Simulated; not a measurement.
Input file for the program: R-PBE0/def2-TZVPPD on C2H4 (SMILES C=C) with ghost functions. Files ending in .json are basis or fitting sets from the Basis Set Exchange.

Input:
```yaml
crystal:
  periodic: [false, false, false]
  atoms:
    - {symbol: C, position_ang: [-0.03225507, 0.66755394, 0.03665717]}
    - {symbol: C, position_ang: [-0.07813684, -0.65584861, 0.00335172]}
    - {symbol: H, position_ang: [0.58370793, 1.23466737, -0.65075066]}
    - {symbol: H, position_ang: [-0.61179920, 1.23759175, 0.75271224]}
    - {symbol: H, position_ang: [-0.69655315, -1.21954141, 0.69125083]}
    - {symbol: H, position_ang: [0.49840603, -1.22846040, -0.71310154]}
basis:
  gaussian:
    orbitals: def2-TZVPPD.json
    ghost_atoms:
      - {symbol: C, position_ang: [-0.36055120, -0.07349378, 3.51678126]}
      - {symbol: O, position_ang: [0.64470623, -0.00049870, 4.01605798]}
hamiltonian:
  xc: {name: PBE0}
scf: {lower_state_search: off}
```

The log:

```
WARN dft: RAYON_NUM_THREADS=1 ignored (pool sized by the plan → 1); use --threads N
Functional definition: PBE0
these checks for a lower state are left out or cut short: stability, starts, cluster_reference, orbital_swaps, neighbouring_geometries, increment
integrals: 0.09 GiB planned
922 factors; their error is unknown
mean field: 0.93 GiB planned
mean field evaluation 1: about -2131.6179 eV, gradient 4.5e1 eV
mean field evaluation 2: about -2130.6812 eV, gradient 4.7e1 eV
mean field evaluation 4: about -2136.4755 eV, gradient 2.7e-1 eV
mean field evaluation 8: about -2136.4671 eV, gradient 4.5e-1 eV
mean field evaluation 16: about -2136.4674 eV, gradient 7.4e-6 eV
mean field -2136.46736053 eV, -78.5137273499 hartree, gradient 7.4e-6 eV, S^2 0.000000; 0 other end points of the search recorded, 0 dependent functions left out
reference -2136.46738872 eV, -78.5137283860 hartree; 8, 8 occupied and 211, 211 virtual orbitals, 922 factors
Total energy: -2136.46738872 eV, -78.5137283860 hartree
Checks for a lower state left out: stability, starts, cluster_reference, orbital_swaps, neighbouring_geometries, increment
```

The calculation finished and met its thresholds.

Cost: around 2.9 core-seconds (rough).
